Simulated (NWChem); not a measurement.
**C3H3NO (SMILES CN=C=C=O) at 4 levels**

Aim: a comparison of 4 runs (HF/STO-3G, HF/3-21G, B3LYP/6-31G*) of C3H3NO. 

The results are computed with NWChem 7.3.0.

## 1. The system as given

C3H3NO: 8 atoms, total charge 0, spin state singlet. As SMILES, `CN=C=C=O`. The coordinates come from a PBE0-D4/def2-TZVP relaxation.

Bond lengths: C1–N2 1.442 Å, N2–C3 1.252 Å, C3–C4 1.342 Å, C4–O5 1.161 Å, C1–H6 1.094 Å, C1–H7 1.094 Å, C1–H8 1.094 Å. Angles: C1–N2–C3 117.9°, N2–C3–C4 138.0°, C3–C4–O5 157.4°, N2–C1–H6 107.9°, N2–C1–H7 107.9°, N2–C1–H8 114.0°, H6–C1–H7 106.3°, H6–C1–H8 110.2°, H7–C1–H8 110.2°.

## 2. Energy and gradient at HF/STO-3G (run 1)

The input, a.nw:

```
start a
title "C3H3NO gradient"
memory total 2200 mb

geometry units angstroms noautosym nocenter noautoz
  C     -0.498600    -0.968500     0.822100
  N      0.538000    -0.074100     0.368500
  C      0.292400     0.656100    -0.619000
  C      0.920700     1.590300    -1.349700
  O      1.060500     2.380000    -2.188700
  H     -0.702500    -0.741000     1.872400
  H     -0.097100    -1.985900     0.801000
  H     -1.421200    -0.914200     0.237600
end

basis "ao basis" spherical bse
  * library STO-3G
end

scf
  thresh 1e-08
  maxiter 80
  print low
end

task scf gradient
```

Started as:

```bash
nwchem a.nw > a.out
```

Standard output:

```text
[...]
  functions       =    28
[...]
  wavefunction    = RHF
[...]
         Total SCF energy =   -241.383233973038
      One-electron energy =   -604.510078954137
      Two-electron energy =    224.220520628491
 Nuclear repulsion energy =    138.906324352607
        Time for solution =      1.0s
[...]
                         RHF ENERGY GRADIENTS
    atom               coordinates                        gradient
                 x          y          z           x          y          z
   1 C      -0.942217  -1.830200   1.553544    0.028621   0.029539  -0.017966
   2 N       1.016673  -0.140029   0.696364   -0.038351  -0.015041  -0.004214
   3 C       0.552556   1.239849  -1.169740    0.010356  -0.014013   0.022138
   4 C       1.739871   3.005231  -2.550563   -0.004302   0.039370  -0.048187
   5 O       2.004054   4.497548  -4.136043   -0.001242  -0.040374   0.046226
   6 H      -1.327533  -1.400287   3.538323    0.003257  -0.000336   0.002659
   7 H      -0.183492  -3.752807   1.513671    0.003482  -0.000813   0.002325
   8 H      -2.685679  -1.727587   0.448999   -0.001821   0.001668  -0.002981
 Task  times  cpu:        1.1s     wall:        1.1s
 Total times  cpu:        1.1s     wall:        1.1s
```

It took 1.6 s on 1 thread of AMD EPYC 9R45 (Zen 5), shared host; peak memory 0.099 GiB.

## 3. Energy and gradient at HF/3-21G (run 2)

The input, run.py:

```python
from ase import Atoms
from ase.calculators.nwchem import NWChem

molecule = Atoms(['C', 'N', 'C', 'C', 'O', 'H', 'H', 'H'], positions=[
    [-0.498600, -0.968500, 0.822100],
    [0.538000, -0.074100, 0.368500],
    [0.292400, 0.656100, -0.619000],
    [0.920700, 1.590300, -1.349700],
    [1.060500, 2.380000, -2.188700],
    [-0.702500, -0.741000, 1.872400],
    [-0.097100, -1.985900, 0.801000],
    [-1.421200, -0.914200, 0.237600],
])

calc = NWChem(
    label='c3h3no',
    theory='scf',
    memory='2200 mb',
    basis='3-21G',
    basispar='spherical bse',
    scf={'nopen': '0', 'rhf': None, 'thresh': '1e-08', 'maxiter': '80'},
)
molecule.calc = calc

forces = molecule.get_forces()
print("Total energy (eV):", round(molecule.get_potential_energy(), 6))
print("forces (eV/A):")
for s, f in zip(molecule.symbols, forces):
    print(f"{s:2s} {f[0]:10.5f} {f[1]:10.5f} {f[2]:10.5f}")
print("dipole (e A):", molecule.get_dipole_moment().round(4))
```

Started as:

```bash
export ASE_NWCHEM_COMMAND="nwchem PREFIX.nwi > PREFIX.nwo"
python run.py
```

Standard output:

```text
Total energy (eV): -6616.919939
forces (eV/A):
C    -0.83679   -1.17643    0.88734
N    -0.12100    0.88847   -1.10018
C     1.35775    0.20553    0.52877
C    -0.73030   -0.31002   -0.05327
O     0.15535    0.10223   -0.03060
H    -0.00967   -0.02653   -0.37965
H    -0.18281    0.32982   -0.07574
H     0.36746   -0.01301    0.22327
dipole (e A): [-0.2613 -0.357   0.2673]
```

The calculator wrote c3h3no.nwi:

```
title "c3h3no"

permanent_dir c3h3no

scratch_dir c3h3no

start c3h3no

geometry units angstrom nocenter noautosym noautoz
  C  -4.9859999999999999e-01 -9.6850000000000003e-01 8.2210000000000005e-01
  N  5.3800000000000003e-01 -7.4099999999999999e-02 3.6849999999999999e-01
  C  2.9239999999999999e-01 6.5610000000000002e-01 -6.1899999999999999e-01
  C  9.2069999999999996e-01 1.5903000000000000e+00 -1.3496999999999999e+00
  O  1.0605000000000000e+00 2.3799999999999999e+00 -2.1886999999999999e+00
  H  -7.0250000000000001e-01 -7.4099999999999999e-01 1.8724000000000001e+00
  H  -9.7100000000000006e-02 -1.9859000000000000e+00 8.0100000000000005e-01
  H  -1.4212000000000000e+00 -9.1420000000000001e-01 2.3760000000000001e-01
end

memory 2200 mb

basis spherical bse noprint
   * library 3-21G
end

scf
  nopen 0
  rhf
  thresh 1e-08
  maxiter 80
end

task scf gradient
```

c3h3no.nwo:

```text
Northwest Computational Chemistry Package (NWChem) 7.3.0
             --------------------------------------------------------

           Job information
           ---------------

    nwchem branch   = 7.3.0
    use scalapack   = T
    input           = c3h3no.nwi
    prefix          = c3h3no.
    data base       = c3h3no/c3h3no.db
    status          = startup
    nproc           =        1

           Memory information
           ------------------

    heap     =     72089596 doubles =      550.0 Mbytes
    stack    =     72089601 doubles =      550.0 Mbytes
    global   =    144179200 doubles =     1100.0 Mbytes (distinct from heap & stack)
    total    =    288358397 doubles =     2200.0 Mbytes
    verify   = yes
    hardfail = no

           Directory information
           ---------------------

  0 permanent = c3h3no
  0 scratch   = c3h3no

                                NWChem Input Module
                                -------------------

                                      c3h3no
                                      ------

[... 112 lines left out ...]
 Total energy =    -244.780319
[... 1 line left out ...]
 2-e energy   =     220.079397
[... 8 lines left out ...]
 Convergence threshold     :          1.000E-08
[... 13 lines left out ...]
       Final RHF  results
[... 3 lines left out ...]
      One-electron energy =   -604.449702660462
[... 1 line left out ...]
 Nuclear repulsion energy =    138.906324352607
[... 36 lines left out ...]
                       ROHF Final Molecular Orbital Analysis
[... 198 lines left out ...]
     1   1 0 0     -0.493742      0.000000     27.053695
[... 8 lines of this table left out ...]
     2   0 0 2    -23.661998      0.000000    216.984798

                              NWChem Gradients Module
                              -----------------------

                                      c3h3no

  wavefunction    =   RHF

                         RHF ENERGY GRADIENTS

    atom               coordinates                        gradient
                 x          y          z           x          y          z
   1 C      -0.942217  -1.830200   1.553544    0.016273   0.022878  -0.017256
   2 N       1.016673  -0.140029   0.696364    0.002353  -0.017278   0.021395
   3 C       0.552556   1.239849  -1.169740   -0.026404  -0.003997  -0.010283
[... 4 lines of this table left out ...]
   8 H      -2.685679  -1.727587   0.448999   -0.007146   0.000253  -0.004342

                 ----------------------------------------
                 |  Time  |  1-e(secs)   |  2-e(secs)   |
                 ----------------------------------------
                 |  CPU   |       0.00   |       0.16   |
                 ----------------------------------------
                 |  WALL  |       0.00   |       0.16   |
                 ----------------------------------------

 Task  times  cpu:        1.3s     wall:        1.3s
 Total times  cpu:        1.3s     wall:        1.3s
```

It took 2.1 s on 1 thread of AMD EPYC 9R45 (Zen 5), shared host; peak memory 0.098 GiB.

Run 3 isn't shown in full; the table further down has it.

## 4. Energy and gradient at B3LYP/6-31G(d) (Cartesian functions) (run 4)

The input, sp.nw:

```
start sp
memory total 2200 mb
geometry units angstroms noautosym nocenter noautoz
   C     -0.498600    -0.968500     0.822100
   N      0.538000    -0.074100     0.368500
   C      0.292400     0.656100    -0.619000
   C      0.920700     1.590300    -1.349700
   O      1.060500     2.380000    -2.188700
   H     -0.702500    -0.741000     1.872400
   H     -0.097100    -1.985900     0.801000
   H     -1.421200    -0.914200     0.237600
end
basis cartesian
   * library 6-31G*
end
dft
   xc b3lyp
   grid xfine
   convergence energy 1e-08
   maxiter 100
   mulliken
end
task dft gradient
```

Started as:

```bash
nwchem sp.nw > sp.out
```

Standard output:

```text
[...]
          Wavefunction type:  closed shell.
          No. of atoms     :     8
          No. of electrons :    36
[...]
          Charge           :     0
          Spin multiplicity:     1
[...]
          AO basis - number of functions:    81
[...]
              XC Information
              --------------
                         B3LYP Method XC Potential
                     Hartree-Fock (Exact) Exchange  0.200
                        Slater Exchange Functional  0.800 local
                    Becke 1988 Exchange Functional  0.720 non-local
              Lee-Yang-Parr Correlation Functional  0.810
                  VWN I RPA Correlation Functional  0.190 local
[...]
 d= 0,ls=0.0,diis     1   -245.8854388115 -3.85D+02  2.02D-02  1.00D+00     1.4
[...]
 d= 0,ls=0.0,diis    12   -245.9961832806 -1.43D-09  1.09D-06  1.11D-08    14.3
         Total DFT energy =     -245.996183280646
      One electron energy =     -607.514060799369
           Coulomb energy =      255.387888973219
    Exchange-Corr. energy =      -32.776335807103
 Nuclear repulsion energy =      138.906324352607
[...]
      Total Density - Mulliken Population Analysis
     ---------------------------------------------
    Atom       Charge   Shell Charges
 -----------   ------   -------------------------------------------------------
    1 C    6     6.32   1.99  0.69  2.12  0.59  0.89  0.04
    2 N    7     7.34   1.99  0.82  2.38  1.01  1.15 -0.01
    3 C    6     5.89   1.99  0.73  2.00  0.48  0.70 -0.00
    4 C    6     5.64   1.99  0.76  1.91  0.41  0.54  0.02
    5 O    8     8.33   1.99  0.92  2.86  1.01  1.54  0.00
    6 H    1     0.82   0.52  0.30
    7 H    1     0.82   0.52  0.30
    8 H    1     0.84   0.53  0.31
[...]
  wavefunction    = closed shell
                         DFT ENERGY GRADIENTS
    atom               coordinates                        gradient
                 x          y          z           x          y          z
   1 C      -0.942217  -1.830200   1.553544    0.003739   0.003855  -0.002239
   2 N       1.016673  -0.140029   0.696364   -0.009145   0.003991  -0.009821
   3 C       0.552556   1.239849  -1.169740    0.008049  -0.003941   0.009127
   4 C       1.739871   3.005231  -2.550563   -0.003671   0.014842  -0.019318
   5 O       2.004054   4.497548  -4.136043   -0.001931  -0.021096   0.023426
   6 H      -1.327533  -1.400287   3.538323    0.000996  -0.000401  -0.002062
   7 H      -0.183492  -3.752807   1.513671   -0.000281   0.002217   0.000247
   8 H      -2.685679  -1.727587   0.448999    0.002243   0.000533   0.000640
[...]
```

Wall time 17 s (1 thread of AMD EPYC 9R45 (Zen 5), shared host); peak memory 0.14 GiB.

## 5. Overview of the runs

| run | level | iteration cap | module | energy (Eh) | largest force (eV/Å) | wall time |
| --- | --- | --- | --- | --- | --- | --- |
| 1 | HF/STO-3G | 80 | scf | -241.383234 | 3.207 | 1.6 s |
| 2 | HF/3-21G | 80 | scf | -243.167325 | 1.695 | 2.1 s |
| 3 | B3LYP/6-31G* (spherical functions) | 100 | dft | -245.990917 | 1.656 | 17 s |
| 4 | B3LYP/6-31G* (Cartesian functions) | 100 | dft | -245.996183 | 1.624 | 17 s |

## 6. Summary of results

| quantity | value |
| --- | --- |
| run 4: total energy | -245.99618 Eh |
| run 4: dipole moment | 2.09 D |
| run 4: HOMO energy | -5.72 eV |
| run 4: LUMO energy | -2.82 eV |
| run 4: HOMO–LUMO gap | 2.90 eV |
| run 4: largest force on an atom | 1.624 eV/Å |

In run 1 the basis is minimal, so the values are rough. All runs together took 38 s, the longest 17 s.
